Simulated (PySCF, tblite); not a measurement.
# C₄H₁₀O: deprotonation

Wanted: deprotonation for C₄H₁₀O (`CC(C)(C)O`).

Computed with tblite 0.8.0 and PySCF 2.14.0 and routines of our own; the level stands in each step. Atoms count from 0.

## 1. The system as given

15 atoms, charge 0, multiplicity 1; geometry from: start built from the parent or by distance geometry.

## 2. Optimising the geometry with GFN2-xTB

Job settings and geometry (Å):

```
{"job": {"kind": "relax", "xc": "GFN2-xTB", "basis": "xTB"}, "charge": 0, "multiplicity": 1}
C     -0.315500    -1.141700    -0.653400
C     -0.153300     0.061900     0.224200
C     -0.432800     1.270200    -0.561500
C      1.306200     0.014100     0.691800
O     -0.963900     0.071300     1.370800
H     -0.006200    -0.824100    -1.678300
H      0.371900    -1.938400    -0.373300
H     -1.354800    -1.502700    -0.670900
H     -0.715300     2.110600     0.116600
H      0.414300     1.505300    -1.182500
H     -1.348900     1.030200    -1.202500
H      1.886200    -0.701300     0.058000
H      1.281900    -0.382500     1.779200
H      1.703800     1.025400     0.696800
H     -1.682400    -0.582300     1.341200
```

Command:

```console
$ OMP_NUM_THREADS=1 python redox_run.py task.json out
```

One launch serves the whole session: the jobs run in the order shown.

The program printed:

```text
step      E/eV     max force
  0    -481.85094    2.766
  1    -482.08747    0.883
  2    -482.13716    0.570
  3    -482.17691    0.518
  4    -482.22071    0.539
  5    -482.24559    0.426
  6    -482.26315    0.359
  7    -482.27861    0.323
  8    -482.28922    0.272
  9    -482.29690    0.226
 10    -482.30608    0.324
 11    -482.31878    0.458
 12    -482.33337    0.401
 13    -482.34480    0.294
 14    -482.35172    0.211
 15    -482.35748    0.239
 16    -482.36424    0.275
 17    -482.37047    0.189
 18    -482.37509    0.198
 19    -482.37939    0.199
 20    -482.38606    0.325
 21    -482.39686    0.429
 22    -482.41177    0.470
 23    -482.42257    0.601
 24    -482.43195    0.268
 25    -482.43619    0.165
 26    -482.44538    0.297
 27    -482.45108    0.244
 28    -482.45713    0.170
 29    -482.45962    0.106
 30    -482.46168    0.119
 31    -482.46405    0.161
 32    -482.46636    0.106
 33    -482.46886    0.103
 34    -482.47063    0.107
 35    -482.47349    0.112
 36    -482.47560    0.126
 37    -482.47725    0.122
 38    -482.47842    0.112
 39    -482.47964    0.090
 40    -482.48092    0.091
 41    -482.48213    0.100
 42    -482.48324    0.085
 43    -482.48434    0.103
 44    -482.48584    0.128
 45    -482.48715    0.104
 46    -482.48820    0.084
 47    -482.48908    0.080
 48    -482.49024    0.082
 49    -482.49198    0.112
 50    -482.49449    0.143
 51    -482.49437    0.213
 52    -482.49821    0.103
 53    -482.49964    0.097
 54    -482.50221    0.108
 55    -482.50334    0.093
 56    -482.50508    0.072
 57    -482.50589    0.054
 58    -482.50639    0.042
 59    -482.50660    0.032
 60    -482.50677    0.030
 61    -482.50691    0.038
 62    -482.50704    0.033
 63    -482.50716    0.027
 64    -482.50725    0.029
 65    -482.50734    0.025
 66    -482.50742    0.021
 67    -482.50748    0.018
 68    -482.50751    0.015
 69    -482.50753    0.011
 70    -482.50754    0.009
```

The steps of the relaxation: (not every step is listed)

```tsv
step	energy from step 0 (eV)	largest force (eV/Å)
0	0.0000	2.7658
1	-0.2365	0.8827
2	-0.2862	0.5704
3	-0.3260	0.5177
4	-0.3698	0.5393
5	-0.3947	0.4260
6	-0.4122	0.3586
7	-0.4277	0.3234
8	-0.4383	0.2718
13	-0.4939	0.2937
18	-0.5242	0.1984
23	-0.5716	0.6013
28	-0.6062	0.1703
33	-0.6179	0.1029
38	-0.6275	0.1124
43	-0.6334	0.1028
48	-0.6393	0.0822
53	-0.6487	0.0971
58	-0.6555	0.0419
63	-0.6562	0.0267
65	-0.6564	0.0245
66	-0.6565	0.0215
67	-0.6565	0.0182
68	-0.6566	0.0146
69	-0.6566	0.0108
70	-0.6566	0.0093
```

Close pairs (by a distance rule), those that changed most:

```tsv
bond	before (Å)	after (Å)	change (Å)
C3–H12	1.158	1.086	-0.071
C1–C2	1.468	1.533	+0.065
C2–H10	1.144	1.089	-0.054
C0–C1	1.498	1.533	+0.035
C3–H11	1.118	1.086	-0.032
C0–H5	1.117	1.086	-0.030
C2–H8	1.116	1.087	-0.029
C1–O4	1.404	1.420	+0.016
```

The next job starts from the end point, and lists it.

## 3. Vibrational analysis with GFN2-xTB

Job settings and geometry (Å):

```
{"job": {"kind": "ir", "xc": "GFN2-xTB", "basis": "xTB"}, "charge": 0, "multiplicity": 1}
C     -0.301712    -1.267348    -0.627448
C     -0.105889    -0.011739     0.230513
C     -0.488768     1.234935    -0.575970
C      1.342612     0.087390     0.707980
O     -0.898733    -0.095907     1.406057
H      0.354003    -1.239571    -1.493145
H     -0.074703    -2.155566    -0.042513
H     -1.331606    -1.335977    -0.975489
H     -0.388403     2.123155     0.043018
H      0.156804     1.336982    -1.443647
H     -1.520542     1.167887    -0.918484
H      2.020646     0.153236    -0.137829
H      1.592243    -0.788330     1.300560
H      1.460523     0.968703     1.332359
H     -1.825303    -0.161873     1.150212
```

The program printed:

```text
mode    cm-1     km/mol
  1     150.8      1.13
  2     214.3      0.11
  3     225.0      0.10
  4     295.1    117.39
  5     325.5      1.92
  6     332.7     32.41
  7     408.0      1.69
  8     450.3      6.31
  9     458.2     12.04
 10     787.9      2.29
 11     940.6      1.15
 12     944.3     14.80
 13     957.5      5.15
 14     957.8      4.27
 15    1014.6     10.28
 16    1029.0      2.00
 17    1136.1     54.63
 18    1227.1    115.51
 19    1235.9     55.29
 20    1327.3     80.50
 21    1395.3     12.60
 22    1397.3      6.70
 23    1416.5      4.29
 24    1471.7      0.09
 25    1488.9      0.77
 26    1489.9      0.23
 27    1491.5      0.85
 28    1496.8      2.31
 29    1508.5      4.24
 30    3012.3      0.65
 31    3017.9     83.61
 32    3039.9     17.30
 33    3042.4      8.17
 34    3044.0      0.46
 35    3044.8      2.84
 36    3050.0     55.13
 37    3052.0     46.94
 38    3053.6     66.90
 39    3547.2      3.92
ZPE 349.778  H(298)-E 370.626  G(298)-E 272.581 kJ/mol  S 328.84 J/(mol K)
```

The strongest bands and the atoms that carry them (share of the mass-weighted mode):

```tsv
cm⁻¹	km/mol	atoms
295	117.4	H14 87 %
1136	54.6	H14 46 %, C1 13 %
1227	115.5	C1 52 %
1236	55.3	C1 56 %
1327	80.5	C1 42 %, H14 31 %
3018	83.6	H10 52 %, H7 40 %
3050	55.1	H13 36 %, H12 31 %
3054	66.9	H12 33 %, H13 28 %, H9 11 %, H11 10 %
```

## 4. Optimising the geometry at PBE0-D3(BJ)/ma-def2-SVP

Settings changed since step 3:

```diff
@@ -1,2 +1,2 @@
-{"job": {"kind": "ir", "xc": "GFN2-xTB", "basis": "xTB"}, "charge": 0, "multiplicity": 1}
+{"job": {"xc": "PBE0", "basis": "ma-def2-SVP", "d3": "d3bj", "grid": 1, "kind": "geom"}, "charge": 0, "multiplicity": 1}
 C     -0.301712    -1.267348    -0.627448
```

The program printed:

```text
step   0  E = -233.24595260  max force = 0.014770
step   1  E = -233.24719705  max force = 0.001920
step   2  E = -233.24721082  max force = 0.000063
optimisation converged
```

Run time: 15 s. Hardware: 1 thread of Arm Neoverse V2, shared host; peak memory 0.54 GiB.

Relaxation path:

```tsv
step	energy from step 0 (eV)	largest force component (eV/Å)
0	0.0000	0.7595
1	-0.0339	0.0987
2	-0.0342	0.0032
```

Distances of close pairs at the start and the end, largest changes first:

```tsv
bond	before (Å)	after (Å)	change (Å)
C2–H9	1.086	1.101	+0.015
C0–H5	1.086	1.101	+0.015
C3–H11	1.086	1.100	+0.014
C2–H10	1.089	1.103	+0.014
C3–H12	1.086	1.100	+0.014
C3–H13	1.086	1.100	+0.014
C0–H7	1.089	1.103	+0.014
C2–H8	1.087	1.100	+0.013
```

The next job starts from the end point, and lists it.

```tsv
at the end point	value
point group (found at 0.08 Å tolerance)	Cs
rotational constants (GHz, main isotopes)	4.733, 4.706, 4.527
dipole moment (D)	1.73
```

## 5. Single point (C₄H₁₀O): PBE0-D3(BJ)/ma-def2-TZVP

Geometry: PBE0-D3(BJ)/ma-def2-SVP.

Job settings and geometry (Å):

```
{"job": {"kind": "sp", "xc": "PBE0", "basis": "ma-def2-TZVP", "d3": "d3bj", "grid": 2}, "charge": 0, "multiplicity": 1}
C     -0.285410    -1.264851    -0.636155
C     -0.106162    -0.012268     0.219390
C     -0.478944     1.238387    -0.574605
C      1.321821     0.084470     0.736391
O     -0.922630    -0.104501     1.382032
H      0.368009    -1.242130    -1.521897
H     -0.046656    -2.164464    -0.049376
H     -1.325686    -1.352749    -0.991661
H     -0.374873     2.135203     0.054268
H      0.163581     1.356980    -1.460712
H     -1.523078     1.184127    -0.925582
H      2.036476     0.156189    -0.096850
H      1.570278    -0.803148     1.336878
H      1.436934     0.972631     1.375211
H     -1.843430    -0.167328     1.107123
```

The program printed:

```text
coarse grid: 11632 points
cycle   1  E = -233.4048129447  dE =  3.179e-01  |g| = 7.043e-01  |ddm| = 2.558e+00
cycle   2  E = -233.3072740113  dE =  9.754e-02  |g| = 1.019e+00  |ddm| = 2.098e+00
cycle   3  E = -233.5034252098  dE = -1.962e-01  |g| = 1.121e-01  |ddm| = 1.545e+00
cycle   4  E = -233.5057249983  dE = -2.300e-03  |g| = 3.443e-02  |ddm| = 9.393e-02
cycle   5  E = -233.5059878815  dE = -2.629e-04  |g| = 4.985e-03  |ddm| = 3.109e-02
cycle   6  E = -233.5059921971  dE = -4.316e-06  |g| = 2.191e-03  |ddm| = 6.240e-03
final grid: 109760 points
cycle   7  E = -233.4965206622  dE = -7.455e-05  |g| = 1.160e-02  |ddm| = 9.487e-02
cycle   8  E = -233.4964955978  dE =  2.506e-05  |g| = 1.603e-02  |ddm| = 2.010e-02
cycle   9  E = -233.4965496848  dE = -5.409e-05  |g| = 1.361e-03  |ddm| = 1.117e-02
cycle  10  E = -233.4965500079  dE = -3.231e-07  |g| = 3.664e-04  |ddm| = 1.510e-03
cycle  11  E = -233.4965500351  dE = -2.717e-08  |g| = 8.495e-05  |ddm| = 4.773e-04
cycle  12  E = -233.4965500365  dE = -1.472e-09  |g| = 2.668e-05  |ddm| = 9.729e-05
converged SCF energy = -233.4965500365
```

Wall time 9.7 s (1 thread of Arm Neoverse V2, shared host); peak memory 0.68 GiB.

## 6. Geometry optimisation with GFN2-xTB

This step treats C₄H₉O−, `CC(C)(C)[O-]`.

Job settings and geometry (Å):

```
{"job": {"kind": "relax", "xc": "GFN2-xTB", "basis": "xTB"}, "charge": -1, "multiplicity": 1}
C     -0.269200    -1.271000    -0.641400
C     -0.116900    -0.003600     0.196400
C     -0.461500     1.230800    -0.571400
C      1.319300     0.099100     0.715800
O     -0.925900    -0.108300     1.393400
H      0.357000    -1.243900    -1.530700
H     -0.046200    -2.158600    -0.060400
H     -1.314200    -1.343700    -0.986600
H     -0.365900     2.128400     0.053000
H      0.154200     1.354300    -1.455400
H     -1.530000     1.180200    -0.932500
H      2.028000     0.149500    -0.097000
H      1.559100    -0.800800     1.353500
H      1.444400     0.970700     1.366300
```

The program printed:

```text
step      E/eV     max force
  0    -472.38255    4.720
  1    -472.74753    1.891
  2    -472.79395    1.146
  3    -472.80683    0.478
  4    -472.81639    0.231
  5    -472.82217    0.243
  6    -472.82727    0.235
  7    -472.83246    0.233
  8    -472.83611    0.208
  9    -472.83832    0.165
 10    -472.83987    0.144
 11    -472.84154    0.135
 12    -472.84333    0.143
 13    -472.84482    0.105
 14    -472.84582    0.069
 15    -472.84645    0.062
 16    -472.84679    0.049
 17    -472.84699    0.033
 18    -472.84712    0.025
 19    -472.84722    0.026
 20    -472.84730    0.025
 21    -472.84734    0.014
 22    -472.84736    0.009
```

The steps of the relaxation:

```tsv
step	energy from step 0 (eV)	largest force (eV/Å)
0	0.0000	4.7203
1	-0.3650	1.8907
2	-0.4114	1.1457
3	-0.4243	0.4777
4	-0.4338	0.2307
5	-0.4396	0.2433
6	-0.4447	0.2346
7	-0.4499	0.2334
8	-0.4536	0.2080
9	-0.4558	0.1646
10	-0.4573	0.1438
11	-0.4590	0.1349
12	-0.4608	0.1426
13	-0.4623	0.1046
14	-0.4633	0.0685
15	-0.4639	0.0625
16	-0.4642	0.0487
17	-0.4644	0.0332
18	-0.4646	0.0246
19	-0.4647	0.0257
20	-0.4648	0.0248
21	-0.4648	0.0144
22	-0.4648	0.0094
```

Close pairs (by a distance rule), those that changed most:

```tsv
bond	before (Å)	after (Å)	change (Å)
C1–O4	1.449	1.305	-0.143
C1–C2	1.494	1.585	+0.091
C0–C1	1.527	1.585	+0.059
C1–C3	1.531	1.585	+0.054
C2–H10	1.129	1.089	-0.040
C3–H12	1.129	1.089	-0.040
C0–H7	1.103	1.089	-0.014
C3–H11	1.080	1.092	+0.013
```

The final coordinates are the input of the step that follows.

## 7. Infrared spectrum with GFN2-xTB

Job settings and geometry (Å):

```
{"job": {"kind": "ir", "xc": "GFN2-xTB", "basis": "xTB"}, "charge": -1, "multiplicity": 1}
C     -0.285426    -1.267379    -0.639549
C     -0.197361    -0.022945     0.338934
C     -0.478786     1.240384    -0.576523
C      1.334384     0.085608     0.731293
O     -0.995726    -0.110348     1.367903
H      0.390172    -1.170840    -1.492867
H     -0.034598    -2.173322    -0.089318
H     -1.307450    -1.361971    -1.004249
H     -0.367468     2.145278     0.019473
H      0.198932     1.290896    -1.432266
H     -1.505211     1.195671    -0.937999
H      1.981242     0.145516    -0.147074
H      1.614765    -0.786493     1.320353
H      1.484835     0.972876     1.344889
```

The program printed:

```text
mode    cm-1     km/mol
  1     149.4      0.00
  2     223.1      0.50
  3     224.8      0.52
  4     324.1      3.76
  5     324.5      3.69
  6     415.5      5.18
  7     469.7      4.29
  8     470.1      4.32
  9     701.2     21.37
 10     788.0     37.58
 11     789.1     37.22
 12     879.0      0.00
 13     972.6      2.53
 14     972.8      2.43
 15    1018.0      2.82
 16    1106.1    137.06
 17    1106.9    136.98
 18    1270.6    426.55
 19    1336.1      1.78
 20    1336.1      1.76
 21    1362.8      1.34
 22    1493.5      0.00
 23    1505.6      6.93
 24    1505.9      6.96
 25    1515.0      0.01
 26    1515.3      0.01
 27    1529.9      6.69
 28    2925.1      0.63
 29    2926.8      1.17
 30    2945.4    419.67
 31    2986.1      0.21
 32    2996.7     82.14
 33    2997.4     95.20
 34    3002.4    156.25
 35    3003.4    167.94
 36    3007.6     37.09
ZPE 311.608  H(298)-E 331.581  G(298)-E 237.884 kJ/mol  S 314.26 J/(mol K)
```

The strongest bands and the atoms that carry them (share of the mass-weighted mode):

```tsv
cm⁻¹	km/mol	atoms
1106	137.1	C1 44 %, H13 11 %
1107	137.0	C1 44 %, H7 11 %
1271	426.6	C1 60 %, O4 28 %
2945	419.7	H11 36 %, H5 30 %, H9 27 %
2997	82.1	H7 28 %, H6 26 %, H8 19 %, H13 17 %
2997	95.2	H12 27 %, H10 25 %, H13 17 %, H8 16 %
3002	156.2	H6 33 %, H7 30 %, H13 15 %, H8 15 %
3003	167.9	H10 33 %, H12 31 %, H13 13 %, H8 13 %
```

## 8. Relaxing the molecule at PBE0-D3(BJ)/ma-def2-SVP

This step treats C₄H₉O−, `CC(C)(C)[O-]`.

Settings changed since step 7:

```diff
@@ -1,2 +1,2 @@
-{"job": {"kind": "ir", "xc": "GFN2-xTB", "basis": "xTB"}, "charge": -1, "multiplicity": 1}
+{"job": {"xc": "PBE0", "basis": "ma-def2-SVP", "d3": "d3bj", "grid": 1, "kind": "geom"}, "charge": -1, "multiplicity": 1}
 C     -0.285426    -1.267379    -0.639549
```

The program printed:

```text
step   0  E = -232.63248371  max force = 0.018958
step   1  E = -232.63500304  max force = 0.003108
step   2  E = -232.63506961  max force = 0.000302
step   3  E = -232.63507338  max force = 0.000081
optimisation converged
```

Run time: 18 s. Hardware: 1 thread of Arm Neoverse V2, shared host.

The steps of the relaxation:

```tsv
step	energy from step 0 (eV)	largest force component (eV/Å)
0	0.0000	0.9749
1	-0.0686	0.1598
2	-0.0704	0.0155
3	-0.0705	0.0042
```

Close pairs (by a distance rule), those that changed most:

```tsv
bond	before (Å)	after (Å)	change (Å)
C1–O4	1.305	1.333	+0.028
C0–C1	1.585	1.561	-0.025
C1–C2	1.585	1.561	-0.025
C1–C3	1.585	1.561	-0.024
C3–H11	1.092	1.109	+0.016
C0–H5	1.093	1.109	+0.016
C2–H9	1.093	1.109	+0.016
C3–H12	1.089	1.103	+0.014
```

The next job starts from the end point, and lists it.

```tsv
at the end point	value
point group (found at 0.08 Å tolerance)	C3v
rotational constants (GHz, main isotopes)	4.841, 4.839, 4.567
```

## 9. Single point (C4H9O−): PBE0-D3(BJ)/ma-def2-TZVP

Geometry: PBE0-D3(BJ)/ma-def2-SVP.

Job settings and geometry (Å):

```
{"job": {"kind": "sp", "xc": "PBE0", "basis": "ma-def2-TZVP", "d3": "d3bj", "grid": 2}, "charge": -1, "multiplicity": 1}
C     -0.277841    -1.264493    -0.641995
C     -0.166782    -0.018582     0.291276
C     -0.470802     1.234430    -0.588010
C      1.327404     0.086732     0.729850
O     -0.988415    -0.104437     1.337178
H      0.387776    -1.232773    -1.528322
H     -0.042752    -2.168086    -0.054134
H     -1.322299    -1.355291    -0.985727
H     -0.375940     2.137129     0.039237
H      0.188777     1.344406    -1.472629
H     -1.517829     1.178018    -0.931298
H      2.046842     0.158401    -0.110974
H      1.579674    -0.798708     1.337836
H      1.444920     0.975120     1.373492
```

The program printed:

```text
coarse grid: 11016 points
cycle   1  E = -232.6418863888  dE =  3.284e-01  |g| = 1.031e+00  |ddm| = 2.524e+00
cycle   2  E = -227.2685443802  dE =  5.373e+00  |g| = 3.409e+00  |ddm| = 4.197e+03
cycle   3  E = -232.8126457296  dE = -5.544e+00  |g| = 5.450e-01  |ddm| = 4.197e+03
cycle   4  E = -232.8761435134  dE = -6.350e-02  |g| = 2.478e-01  |ddm| = 7.203e-01
cycle   5  E = -232.8919723509  dE = -1.583e-02  |g| = 3.473e-02  |ddm| = 6.036e-01
cycle   6  E = -232.8920832229  dE = -1.109e-04  |g| = 3.056e-02  |ddm| = 6.931e-02
cycle   7  E = -232.8922554294  dE = -1.722e-04  |g| = 5.160e-03  |ddm| = 2.980e-02
cycle   8  E = -232.8922619169  dE = -6.488e-06  |g| = 1.287e-03  |ddm| = 7.627e-03
final grid: 104392 points
cycle   9  E = -232.8838915135  dE = -5.285e-05  |g| = 1.228e-02  |ddm| = 1.563e-01
cycle  10  E = -232.8838239948  dE =  6.752e-05  |g| = 2.252e-02  |ddm| = 4.388e-02
cycle  11  E = -232.8839190890  dE = -9.509e-05  |g| = 2.361e-03  |ddm| = 3.323e-02
cycle  12  E = -232.8839203231  dE = -1.234e-06  |g| = 3.959e-04  |ddm| = 5.710e-03
cycle  13  E = -232.8839203604  dE = -3.734e-08  |g| = 1.423e-04  |ddm| = 7.438e-04
cycle  14  E = -232.8839203650  dE = -4.588e-09  |g| = 3.092e-05  |ddm| = 3.371e-04
converged SCF energy = -232.8839203650
```

Wall time 9.3 s (1 thread of Arm Neoverse V2, shared host); peak memory 0.64 GiB.

## 10. Single point (C4H10O): PBE0-D3(BJ)/ma-def2-TZVP in N,N-dimethylformamide

Geometry: PBE0-D3(BJ)/ma-def2-SVP.

Job settings and geometry (Å):

```
{"job": {"kind": "sp", "xc": "PBE0", "basis": "ma-def2-TZVP", "d3": "d3bj", "grid": 2, "solvent": "N,N-dimethylformamide"}, "charge": 0, "multiplicity": 1}
C     -0.285410    -1.264851    -0.636155
C     -0.106162    -0.012268     0.219390
C     -0.478944     1.238387    -0.574605
C      1.321821     0.084470     0.736391
O     -0.922630    -0.104501     1.382032
H      0.368009    -1.242130    -1.521897
H     -0.046656    -2.164464    -0.049376
H     -1.325686    -1.352749    -0.991661
H     -0.374873     2.135203     0.054268
H      0.163581     1.356980    -1.460712
H     -1.523078     1.184127    -0.925582
H      2.036476     0.156189    -0.096850
H      1.570278    -0.803148     1.336878
H      1.436934     0.972631     1.375211
H     -1.843430    -0.167328     1.107123
```

The program printed:

```text
final grid: 109760 points
cycle   1  E = -233.5041513173  dE = -7.980e-04  |g| = 2.713e-02  |ddm| = 3.174e-01
cycle   2  E = -233.5040580146  dE =  9.330e-05  |g| = 3.799e-02  |ddm| = 5.021e-02
cycle   3  E = -233.5043071437  dE = -2.491e-04  |g| = 3.407e-03  |ddm| = 2.685e-02
cycle   4  E = -233.5043092762  dE = -2.132e-06  |g| = 1.032e-03  |ddm| = 4.449e-03
cycle   5  E = -233.5043094869  dE = -2.107e-07  |g| = 4.550e-04  |ddm| = 1.832e-03
cycle   6  E = -233.5043095394  dE = -5.250e-08  |g| = 5.213e-05  |ddm| = 6.021e-04
cycle   7  E = -233.5043095399  dE = -5.714e-10  |g| = 2.228e-05  |ddm| = 5.996e-05
converged SCF energy = -233.5043095399
```

It took 9.5 s on 1 thread of Arm Neoverse V2, shared host; peak memory 0.78 GiB.

(Continued in part 2 of 4.)
